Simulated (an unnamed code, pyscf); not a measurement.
•H₂C–NH₂ → H₃C–NH•, a hydrogen shift on the doublet surface: H–N broken, C–H formed. Structures and frequencies: ωB97X-D3(BJ)/def2-SVP in PySCF. Wave-function energies: unnamed code, frozen core, UHF references. In kJ/mol, from the reactant's lowest minimum found.

Cost: rough CPU time of the saddle's run relative to CCSD(T)/cc-pV(D+d)Z, from one job on a shared machine, with the HF step and its search for lower states.

```tsv
level	barrier	reaction energy	cost
PBE/def2-TZVP	178.97	+34.82	–
B3LYP-D3(BJ)/def2-TZVP	195.15	+29.44	–
CCSD(T)/cc-pV(D+d)Z	188.67	+15.61	1
CCSDT(Q)/cc-pV(D+d)Z	187.85	+15.66	50
CCSD(T)/cc-pV(T+d)Z	191.21	+25.64	9
CCSD(T)/cc-pV(Q+d)Z	192.47	+28.89	–
```

In cc-pV(D+d)Z, going from CCSD(T) to CCSDT(Q) shifts the barrier by -0.83 and the reaction energy by +0.05 kJ/mol. With HF in the quadruple-zeta basis and the correlation energy extrapolated as X⁻³ from X = 3, 4, CCSD(T) gives 192.99 and +30.34; adding the double-zeta shift gives ΔE‡ = 192.17 and ΔE = +30.39 kJ/mol, without core correlation, relativity or geometry relaxation at these levels. One saddle was located; it need not be the lowest between these sides.
